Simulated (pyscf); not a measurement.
Elementary routes open to :HSi–O–PH₂ (SMILES [SiH]OP) [singlet] + H₂ (SMILES [H][H]) in the gas phase (singlet surface):
A. HO–PH₂ (SMILES OP) + SiH₂ (SMILES [SiH2]) [singlet] (O–Si, H–H broken; H–O, H–Si formed)
B. H₃Si–O–PH₂ (SMILES [SiH3]OP) (H–H broken; H–Si, H–Si formed)

Optimised with ωB97X-D3(BJ)/def2-SVP in PySCF.

Task: Rank the routes by free-energy barrier at 298 K, lowest first, for ωB97M-D3(BJ)/def2-TZVP energies (ideal gas, 1 atm, RRHO with modes under 100 cm⁻¹ raised to 100, one conformer, R ln 2 for chiral ones without a mode under 150 cm⁻¹).

Result: B (30.0 kcal/mol), A (40.8 kcal/mol)

Route B is the fastest of these, ahead of the next by 10.8 kcal/mol. The most stable products are those of B (ΔG = -35.9 kcal/mol), so kinetics and thermodynamics agree. At 1200 K B is still the fastest. A: On the product side the descent ends in an adduct with a O–Si contact, 19.9 kcal/mol under the separated species and 19.7 kcal/mol under the saddle at ωB97X-D3(BJ)/def2-TZVP. Only these routes are compared; each barrier is that of the saddle found, and lower ones may exist.
